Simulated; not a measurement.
Input file for the program: R-wB97X-V/def2-TZVPPD on CH6Si (SMILES C[SiH3]). Files ending in .json are basis or fitting sets from the Basis Set Exchange.

Input:
```yaml
crystal:
  periodic: [false, false, false]
  atoms:
    - {symbol: C, position_ang: [-0.97074168, 0.46319051, 3.74656451]}
    - {symbol: Si, position_ang: [0.79602967, -0.09775684, 3.48506517]}
    - {symbol: H, position_ang: [-1.15390665, 0.67411074, 4.80176700]}
    - {symbol: H, position_ang: [-1.67625312, -0.30484809, 3.42567537]}
    - {symbol: H, position_ang: [-1.18143517, 1.36956508, 3.17678391]}
    - {symbol: H, position_ang: [1.76159968, 0.94852862, 3.89565997]}
    - {symbol: H, position_ang: [1.03793150, -0.38442819, 2.04281314]}
    - {symbol: H, position_ang: [1.08486606, -1.34166134, 4.23665665]}
basis:
  gaussian:
    orbitals: def2-TZVPPD.json
hamiltonian:
  xc: {name: wB97X-V}
scf: {lower_state_search: off}
```

Question: Give the final energy of this run.

Answer: -331.1729 hartree.
